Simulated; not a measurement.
Which is lower?

Two relaxed structures of C$_{3}$H$_{6}$N (charge +1), singlet (PBE0-D4/def2-TZVP; forces vanish, vibrations not checked).

A:

```json
{"atom": "C1", "x (Å)": "-1.6907", "y (Å)": "1.0837", "z (Å)": "0.1853"}
{"atom": "N2", "x (Å)": "-0.5965", "y (Å)": "0.6047", "z (Å)": "-0.1515"}
{"atom": "C3", "x (Å)": "0.5041", "y (Å)": "0.1206", "z (Å)": "-0.4879"}
{"atom": "C4", "x (Å)": "1.1380", "y (Å)": "-1.0355", "z (Å)": "0.1740"}
{"atom": "H5", "x (Å)": "-2.6082", "y (Å)": "0.7088", "z (Å)": "-0.2678"}
{"atom": "H6", "x (Å)": "-1.7272", "y (Å)": "1.8782", "z (Å)": "0.9303"}
{"atom": "H7", "x (Å)": "1.0026", "y (Å)": "0.6074", "z (Å)": "-1.3294"}
{"atom": "H8", "x (Å)": "1.3072", "y (Å)": "-1.8129", "z (Å)": "-0.5784"}
{"atom": "H9", "x (Å)": "2.1273", "y (Å)": "-0.7287", "z (Å)": "0.5292"}
{"atom": "H10", "x (Å)": "0.5433", "y (Å)": "-1.4262", "z (Å)": "0.9962"}
```

B:

C1  (-1.742, 1.090, 0.218)
N2  (1.158, -1.014, 0.138)
C3  (0.548, 0.147, -0.547)
C4  (-0.600, 0.604, -0.149)
H5  (-2.669, 0.726, -0.216)
H6  (-1.801, 1.878, 0.963)
H7  (1.141, 0.537, -1.364)
H8  (1.299, -1.799, -0.505)
H9  (2.070, -0.777, 0.541)
H10  (0.553, -1.335, 0.898)
(Å)

Computed with an electronic-structure code (basis: def2-TZVPP); correlated methods freeze the cores. B3LYP uses VWN-RPA correlation.

(1) Which structure is lower at CCSD(T), and by how much? (To be estimated.)

T1 diagnostic: at most 0.017.

Answers

(1) By the calculation: A, by 10.23 kcal/mol (electronic energy, against the other). By their contacts, A is C₃H₆N ([CH2][N][CH][CH3]), total charge +1 and B is C₃H₆N ([CH2][C][CH][NH3]), total charge +1.

All methods give the same order:

```tsv
method	E(B) − E(A) (kcal/mol)
PBE-D4	12.15
r2SCAN-D4	12.05
PBE0-D4	11.30
B3LYP-D4	12.15
wB97M-V	9.87
HF	13.84
MP2	9.41
CCSD	10.31
CCSD(T)	10.23
```

Labels in which every atom is bracketed show which atoms are joined, not bond orders.

For scale, one of the runs: CCSD(T)/def2-TZVPP, 208 basis functions, launched by `dft run in.yaml --threads 2 --pin off --events-out ev --progress --plain --max-ram 4352MiB`. The run took 44 s on 2 CPU threads of an Intel Xeon Platinum 8488C (shared host), with 3 GiB of host memory at its peak.
